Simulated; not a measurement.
Basis-set extrapolation for C₄H₇FO, SMILES `FC1CCOC1` (PBE0-D4/def2-TZVP geometry, frozen core). Multiplicity 1, RHF reference.

```csv
,def2-TZVPP,def2-QZVPP
HF,-329.965907,-329.980709
MP2 correlation,-1.153667,-1.239834
CCSD(T) correlation,-1.236248,not run
```

Energies in hartree. Use E(X) = E(∞) + A·exp(−7.88·√X) for Hartree–Fock and E(X) = E(∞) + B·X^(−2.97) for correlation, with X = 3 and 4, and add CCSD(T) minus MP2 of the smaller set to the MP2 limit.

**Question.** What is the CCSD(T) energy at the basis-set limit?

**Answer.** HF limit: -329.980709 + (-0.014802) × 0.13774 = -329.98275. MP2 limit: -1.239834 + (-0.086167) × 0.74074 = -1.30366. Higher-order term: -1.236248 − (-1.153667) = -0.08258. Total: -331.36899 hartree, 438.0 kJ/mol below CCSD(T)/def2-TZVPP.

Wall times of runs on this molecule (13 atoms): PBE0-D4/def2-TZVPP single point, 2.7 s; CCSD(T)/def2-TZVPP single point, 2.8 min. They ran on 4 threads of Intel Xeon 6975P-C. The hosts were shared with other jobs. The program was a development build.
